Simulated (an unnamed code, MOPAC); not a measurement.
Molecule: C2F2N, charge 0, multiplicity 2. SMILES: [C](F)(F)C#N

Atoms: C1, C2, F3, F4, N5. Bonds: C1-C2, C1-F3, C1-F4, C2-N5.

Bond lengths (Å) and angles (degrees) optimised at MNDO with MOPAC; B3LYP/LANL2DZ with the unnamed code; MP2/6-31G* with the unnamed code, each started from the B3LYP-D3(BJ)/def2-TZVP structure (unnamed code) of the last column. A row stands for all coordinates that are equal there. 6-31G* holds six Cartesian d functions. No wavenumbers were computed at MNDO, B3LYP/LANL2DZ, MP2/6-31G*, so these may be saddle points.

```csv
coordinate,MNDO,B3LYP/LANL2DZ,MP2/6-31G*,B3LYP-D3(BJ)/def2-TZVP
C1-C2,1.415,1.386,1.471,1.380
C1-F3,1.310,1.367,1.328,1.314
C2-N5,1.163,1.194,1.140,1.163
C2-C1-F3,123.5,122.5,113.2,121.9
F3-C1-F4,112.9,112.6,112.1,113.4
C1-C2-N5,179.4,176.6,179.6,175.9
```

Mean signed difference of all 4 bond lengths from B3LYP-D3(BJ)/def2-TZVP: MNDO 0.007 Å, B3LYP/LANL2DZ 0.036 Å, MP2/6-31G* 0.024 Å.
